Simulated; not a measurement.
in.yaml

```yaml
crystal:
  periodic: [false, false, false]
  atoms:
    - {symbol: Zr, position_ang: [0.000450, 0.000000, 0.283717]}
    - {symbol: C, position_ang: [0.059458, 0.000000, -1.676567]}
    - {symbol: H, position_ang: [-0.579622, 0.942977, -1.497315]}
    - {symbol: H, position_ang: [0.409977, 0.000000, -2.705128]}
    - {symbol: H, position_ang: [-0.579623, -0.942976, -1.497315]}
basis:
  gaussian: {orbitals: def2-mTZVP}
total_charge: 1
magnetization: {spin_polarized: false, initial_magnetization: 2}
correlation: {method: sc_nevpt2, electrons: all, active_space: {window: {electrons: 4, orbitals: 4}, places: [1, 2]}}
```

```sh
$ dft run in.yaml --threads 1 --pin off --events-out ev --progress --plain --max-ram 2393MiB
```

How does this run end?

Refused. The input was made wrong on purpose (two definitions of the active space), so the run isn't a sound calculation of what was asked.
```
Error: invalid value for `correlation.active_space`: name one of window, places and ras
```

The calculation behind this (5 atoms in its input) lasted 0.03 s of wall time on one thread of Arm Neoverse V1. The host was shared, and the program was a development build.
